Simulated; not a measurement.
The gradient vanishes at this geometry of [methane]+.

```xyz
5

C      0.1773     0.1001    -0.0325
H     -0.8285    -0.3667    -0.4332
H      0.1722     1.1865     0.0313
H     -0.5861    -0.4319     0.6914
H      1.0649    -0.4880    -0.2571
```
Charge +1, spin multiplicity 2.

Problem. A frequency calculation with frozen-core CCSD(T)/6-31G*, unrestricted follows. What does it show?

Solution. Minimum. Modes (cm⁻¹): 397, 952, 1015, 1354, 1526, 2306, 2604, 3207, 3339. No other multiplicity that converged ends lower. At this point <S²> of the reference = 0.75.
